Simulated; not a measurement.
System: solid ammonia. Method: rVV10 (plane waves, PAW).

Run with plane-wave cutoff 520 eV, 8×8×8 k mesh, Fermi–Dirac smearing 0.01 eV, scalar-relativistic PAW data made under PBE.

On both sides of the equilibrium volume: at 7.480 Å³/atom the pressure is 0.20 GPa and the direct gap at Γ 4.239 eV; at 7.785 Å³/atom they are -0.21 GPa and 4.135 eV. The fitted bulk modulus is 10.4 GPa.

Question: Work out the volume deformation potential of this gap and its pressure coefficient, in two ways.

Answer: a_V = dE_g/d ln V = (4.135 − 4.239)/ln(7.785/7.480) = -2.60 eV. Since dP = −B d ln V, dE_g/dP = −a_V/B = 250 meV/GPa. Straight from the pressures: (4.239 − 4.135)/(0.20 − (-0.21)) = 254 meV/GPa. At this level and over this range the gap at Γ widens under pressure.

Note: the bulk modulus comes from volumes at which shape and atoms were relaxed.

The program is a quantum-chemistry and plane-wave code.
